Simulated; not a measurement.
`CC(C)C=O` → `CCC=O` + `[CH2]` (triplet) at 600 K and 1 bar (formal loss of a carbene).

Computed with an electronic-structure code on PBE0-D4/def2-TZVP structures; ΔE is electronic, products minus reactants. CBS: MP2 limit from def2 TZ/QZ plus the TZ coupled-cluster correction, frozen cores. This one scheme is used for every species. Triplets are unrestricted, without spin–orbit coupling. Each species was taken in one conformer, which may not be the lowest.

```csv
species,CCSD(T)/CBS energy (Eh),H − E (kJ/mol),S (J/(mol·K))
`CC(C)C=O`,-232.19217,355.0,412.5
`CCC=O`,-192.92825,268.1,365.3
`[CH2]` (triplet),-39.09499,66.5,220.8
```

H − E and S are ideal-gas, rigid-rotor, harmonic terms from PBE0-D4/def2-TZVP, for one conformer and one mirror image of each species, with the whole ground term of open shells counted as degenerate. 1 Eh = 2625.50 kJ/mol, R = 8.31446 J/(mol·K).

Problem. By hand: ΔE, ΔH, ΔS and ΔG.

Solution. ΔE = (-192.92825) + (-39.09499) − (-232.19217) = 0.16893 Eh = 443.5 kJ/mol. Δ(H − E) = 268.1 + 66.5 − 355.0 = -20.4, so ΔH = 423.1 kJ/mol. ΔS = 365.3 + 220.8 − 412.5 = 173.6 J/(mol·K). ΔG = 423.1 − 600 × (173.6)/1000 = 318.9 kJ/mol.

Problem. By hand: the equilibrium constant, and the temperature at which ΔG would vanish if ΔH and ΔS stayed fixed.

Solution. log₁₀ K = −ΔG/(RT ln 10) = -27.8. ΔG = 0 at ΔH/ΔS = 2437 K.

The number of gas molecules changes by +1, which sets the sign of ΔS. A doubt of 5 kJ/mol in ΔE shifts log₁₀ K by 0.4 here. Other conformers and mirror images would add mixing entropy, several J/(mol·K) or more a flexible species. A triplet takes part, so the spin changes. These are equilibria of isolated gas molecules and say nothing of rates. Largest T1 diagnostic: 0.013 (customary marks: 0.02 for closed shells, 0.045 for open ones).

Wall-clock times of runs on species here (3 to 13 atoms): PBE0-D4/def2-TZVP relaxation (3 runs), 2.4 to 29 s each; PBE0-D4/def2-TZVP vibrational analysis (3 runs), 1.9 s to 2.2 min each. They ran on 2 to 4 threads of various AMD EPYC, Arm Neoverse and Intel Xeon processors. The hosts were shared, and the program was a development build.
